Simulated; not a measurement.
The input, for the program:

```yaml
crystal:
  periodic: [false, false, false]
  atoms:
    - {symbol: N, position_ang: [0.000000, 0.000000, 0.264567]}
    - {symbol: Mg, position_ang: [0.000000, 0.000000, -1.617133]}
    - {symbol: H, position_ang: [0.000000, 0.000000, 1.352567]}
basis:
  gaussian: {orbitals: 6-31G}
magnetization: {spin_polarized: true, initial_magnetization: 2}
correlation: {method: ccsd_t, electrons: outside_noble_gas}
output: {forces: true}
```

```sh
$ dft run in.yaml --threads 1 --pin off --events-out ev --progress --plain --max-ram 2393MiB
```

Question: Roughly how long does this take on 1 thread of Arm Neoverse V1, shared host, and how much host memory?

Answer: 1.1 s wall and 0.08 GiB.

```
296 factors; integrals over basis functions are off by at most 2.7e-4 eV
mean field evaluation 1: about -6924.7581 eV, gradient 1.6e1 eV
mean field evaluation 2: about -6924.8033 eV, gradient 1.6e1 eV
mean field evaluation 4: about -6926.5265 eV, gradient 1.7e0 eV
mean field evaluation 8: about -6926.6092 eV, gradient 2.0e-1 eV
mean field evaluation 16: about -6926.6103 eV, gradient 1.7e-6 eV
mean field evaluation 32: about -6926.5460 eV, gradient 1.9e0 eV
mean field evaluation 64: about -6925.0162 eV, gradient 2.2e-6 eV
mean field evaluation 96: about -6925.0114 eV, gradient 4.7e-1 eV
mean field evaluation 128: about -6926.6102 eV, gradient 6.2e-2 eV
mean field evaluation 160: about -6922.0492 eV, gradient 2.5e0 eV
...
mean field -6926.61030002 eV, -254.5482335005 hartree, gradient 1.9e-6 eV, S^2 2.007249; 7 other end points of the search recorded, 0 dependent functions left out
determinant -6926.61030002 eV, -254.5482335005 hartree, with singles and doubles -6929.51207310 eV, -254.6548716943 hartree
determinant -6925.01615848 eV, -254.4896498794 hartree, with singles and doubles -6927.82370032 eV, -254.5928251393 hartree
6 core orbitals not correlated: weight in the atoms' cores, before any rotation towards them, 1.000 or more for the frozen orbitals, at most 0.000 for the correlated occupied ones
reference -6926.61030002 eV, -254.5482335005 hartree; 5, 3 occupied and 13, 15 virtual orbitals, 296 factors
second order -2.53470439 eV of doubles, -0.00000000 eV of singles
cycle   1  -2.90278456 eV  change   -1.0e-3 eV  update   1.8e-3
cycle   2  -2.90407555 eV  change   -1.3e-3 eV  update   1.4e-3
cycle   3  -2.90454002 eV  change   -4.6e-4 eV  update   6.5e-4
cycle   4  -2.90466697 eV  change   -1.3e-4 eV  update   2.9e-4
cycle   5  -2.90496062 eV  change   -2.9e-4 eV  update   9.8e-5
cycle   6  -2.90507448 eV  change   -1.1e-4 eV  update   4.7e-5
cycle   7  -2.90505788 eV  change    1.7e-5 eV  update   2.0e-5
cycle   8  -2.90504378 eV  change    1.4e-5 eV  update   7.7e-6
cycle   9  -2.90504025 eV  change    3.5e-6 eV  update   2.8e-6
cycle  10  -2.90504053 eV  change   -2.7e-7 eV  update   8.2e-7
perturbative correction -0.05957394 eV, -0.0021893020 hartree
the calculation of the forces begins
Total energy: -6929.57491449 eV, -254.6571810729 hartree
Atom 0 at     0.000000     0.000000     0.264567 Å, force    -0.000000    -0.000000     2.738649 eV/Å
Atom 1 at     0.000000     0.000000    -1.617133 Å, force    -0.000000     0.000000    -0.457760 eV/Å
Atom 2 at     0.000000     0.000000     1.352567 Å, force     0.000000    -0.000000    -2.280888 eV/Å
Dipole moment:     0.000000    -0.000000    -0.094675 e Å
```

Forces (eV/Å):
```
N    0.000  0.000  2.739
Mg   0.000  0.000 -0.458
H    0.000  0.000 -2.281
```

For the same geometry and basis full CI lies 21.5 meV lower.
